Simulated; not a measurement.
Input (HF/aug-cc-pV(Q+d)Z): A basis named .json is the Basis Set Exchange file of that set.

Input:
```yaml
crystal:
  periodic: [false, false, false]
  atoms:
    - {symbol: Si, position_ang: [-0.00000000, 0.00000000, -0.00000000]}
    - {symbol: F, position_ang: [0.90266225, 0.93537042, 0.87570553]}
    - {symbol: F, position_ang: [-0.88062488, -0.89967856, 0.93362490]}
    - {symbol: F, position_ang: [-0.92886782, 0.87391074, -0.91107724]}
    - {symbol: F, position_ang: [0.90683044, -0.90960260, -0.89825319]}
basis:
  gaussian:
    orbitals: aug-cc-pV_Q+d_Z.json
hamiltonian:
  xc: hf
magnetization: {spin_polarized: true, initial_magnetization: 2}
```

Output:

```
WARN dft: RAYON_NUM_THREADS=4 ignored (pool sized by the plan → 4); use --threads N
Functional definition: HF
integrals: 0.51 GiB planned
1655 factors; their error is unknown
mean field: 3.80 GiB planned
mean field evaluation 1: about -18683.8626 eV, gradient 2.5e1 eV
mean field evaluation 2: about -18685.6580 eV, gradient 1.5e1 eV
mean field evaluation 4: about -18686.7489 eV, gradient 2.8e0 eV
mean field evaluation 8: about -18687.2289 eV, gradient 7.0e-1 eV
mean field evaluation 16: about -18687.3412 eV, gradient 3.6e-2 eV
mean field evaluation 32: about -18688.5190 eV, gradient 8.0e-2 eV
mean field evaluation 64: about -18688.5189 eV, gradient 1.3e-2 eV
mean field evaluation 96: about -18688.5189 eV, gradient 1.3e-3 eV
mean field evaluation 128: about -18687.0056 eV, gradient 5.4e0 eV
mean field evaluation 160: about -18685.4029 eV, gradient 2.7e0 eV
mean field evaluation 192: about -18686.8866 eV, gradient 6.2e0 eV
mean field evaluation 224: about -18687.2363 eV, gradient 1.2e0 eV
mean field evaluation 256: about -18686.1379 eV, gradient 2.7e-2 eV
mean field evaluation 288: about -18688.5189 eV, gradient 1.6e-2 eV
mean field -18688.51896863 eV, -686.7904045642 hartree, gradient 9.7e-6 eV, S^2 2.004769; 4 other end points of the search recorded, 0 dependent functions left out
reference -18688.51896863 eV, -686.7904045642 hartree; 26, 24 occupied and 383, 385 virtual orbitals, 1655 factors
Total energy: -18688.51896863 eV, -686.7904045642 hartree
```
